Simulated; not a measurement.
Geometry optimisation, RKS B3LYP/STO-3G.

Input file:

```yaml
crystal:
  periodic: [false, false, false]
  atoms:
    - { symbol: C, position_ang: [-1.8076, 0.2993, 1.318] }
    - { symbol: C, position_ang: [-1.3742, 0.2171, 0.0623] }
    - { symbol: C, position_ang: [-0.4181, -0.8319, -0.3813] }
    - { symbol: Cl, position_ang: [-1.1017, -1.828, -1.6271] }
    - { symbol: C, position_ang: [0.9146, -0.2535, -0.9524] }
    - { symbol: C, position_ang: [1.7176, 0.5416, 0.1019] }
    - { symbol: H, position_ang: [-2.5431, 1.1289, 1.5504] }
    - { symbol: H, position_ang: [-1.5253, -0.3117, 2.0999] }
    - { symbol: H, position_ang: [-1.7002, 0.9369, -0.6587] }
    - { symbol: H, position_ang: [-0.1486, -1.5094, 0.4849] }
    - { symbol: H, position_ang: [0.688, 0.4171, -1.7615] }
    - { symbol: H, position_ang: [1.5619, -1.05, -1.3031] }
    - { symbol: H, position_ang: [1.90464, 1.5276, -0.26229] }
    - { symbol: H, position_ang: [1.1781, 0.58405, 1.01797] }
    - { symbol: H, position_ang: [2.67558, 0.10108, 0.29242] }
basis:
  gaussian: { orbitals: STO-3G }
hamiltonian:
  xc: b3lyp
relax:
  f_tol: 0.015
  max_steps: 40
output:
  orbitals: {}
```

Command:

```bash
$ dft run input.yaml --threads 1 --pin off --max-ram 2048MiB --backend cpu --events-out ev --progress --plain --runs-dir out
```

Where does it end, and by what steps?

The run converged. Limits of this set-up: minimal basis. After 19 steps the energy has fallen by 0.759 eV; H14 moved furthest, 1.00 Å.

| step | energy less start (eV) | largest force component (eV/Å) | accepted |
| --- | --- | --- | --- |
| 0 | 0.0000 | 3.565 | yes |
| 1 | -0.5663 | 1.340 | yes |
| 2 | -0.5966 | 0.581 | yes |
| 3 | -0.6391 | 0.437 | yes |
| 4 | -0.6250 | 0.955 | no |
| 5 | -0.6558 | 0.125 | yes |
| 6 | -0.6671 | 0.180 | yes |
| 7 | -0.6799 | 0.492 | yes |
| 8 | -0.6943 | 0.428 | yes |
| 9 | -0.7266 | 0.237 | yes |
| 10 | -0.7325 | 0.319 | yes |
| 11 | -0.7486 | 0.283 | yes |
| 12 | -0.7473 | 0.351 | no |
| 13 | -0.7553 | 0.061 | yes |
| 14 | -0.7569 | 0.047 | yes |
| 15 | -0.7331 | 0.781 | no |
| 16 | -0.7578 | 0.020 | yes |
| 17 | -0.7584 | 0.029 | yes |
| 18 | -0.7585 | 0.018 | yes |
| 19 | -0.7586 | 0.008 | yes |

```xyz
15
Properties=species:S:1:pos:R:3
C -1.884 0.185 1.385
C -1.366 0.209 0.152
C -0.346 -0.813 -0.355
Cl -1.177 -1.893 -1.648
C 0.926 -0.167 -0.999
C 1.756 0.626 0.052
H -2.611 0.935 1.720
H -1.605 -0.584 2.117
H -1.661 0.982 -0.573
H -0.060 -1.510 0.458
H 0.611 0.503 -1.817
H 1.543 -0.970 -1.437
H 2.642 1.069 -0.429
H 1.156 1.436 0.494
H 2.096 -0.038 0.862
```

The run took 42 s on 1 thread of Intel(R) Xeon(R) 6975P-C (Granite Rapids) (shared host), peak memory 0.13 GiB.
